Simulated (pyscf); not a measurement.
`[O]=[SiH][F]` + `[OH2]` → `[O]=[SiH][OH]` + `[FH]`, a four-centre exchange (singlet surface; F–Si, H–O broken, O–Si, F–H formed). Single points on ωB97X-D3(BJ)/def2-SVP structures (PySCF, gas phase). Correlated levels are frozen-core, on RHF or UHF. ΔMP2 is the change of the MP2 total energy from the triple- to the quadruple-zeta basis. Energies in eV from the separated reactants.

Small-basis levels: PySCF, no dispersion term, spherical d functions. 

### Question
In single points BP86/6-31G* puts the saddle at -0.25 eV and the reaction energy at +0.40 eV. Should these be trusted to within a few kcal/mol? Compare with CCSD(T)/def2-TZVPP + ΔMP2(QZVPP).

### Answer
CCSD(T)/def2-TZVPP + ΔMP2(QZVPP) gives ΔE‡ = 0.17 eV and ΔE = +0.15 eV. BP86/6-31G* lies 0.42 eV under it in the barrier and 0.25 eV over it in the reaction energy, so on this step it does not hold to within 0.13 eV. At BP86/6-31G* this geometry lies under the separated species of both sides. That alone does not mean that the step has no barrier at that level, since the step starts from an adduct, which can lie lower still. CCSD(T)/def2-TZVPP + ΔMP2(QZVPP) has limits of its own. On the reactant side the descent ends in an adduct with a O–Si contact, 1.13 eV under the separated species and 1.17 eV under the saddle at ωB97X-D3(BJ)/def2-TZVP. On the product side the descent ends in an adduct with a F–Si contact, 0.25 eV under the separated species and 0.16 eV under the saddle at ωB97X-D3(BJ)/def2-TZVP. What is counted as formed (O–Si) is already present as a longer contact in the reactant adduct; forming that adduct is a step of its own. What is counted as broken (F–Si) persists as a longer contact in the product adduct; parting that adduct is a step of its own. At ωB97X-D3(BJ)/def2-TZVP the barrier from the zero used here is 0.04 eV. O=SiH–F lies 0.69 eV over its isomer HO–Si:–F [singlet] (electronic energy, ωB97M-D3(BJ)/def2-TZVP). O=SiH–OH lies 0.43 eV over its isomer HO–Si:–OH [singlet] (electronic energy, ωB97M-D3(BJ)/def2-TZVP). This is the saddle that the search found; another between the same sides may lie lower. The CCSD(T) − MP2 part came from the unnamed code, without density fitting, on the same reference.
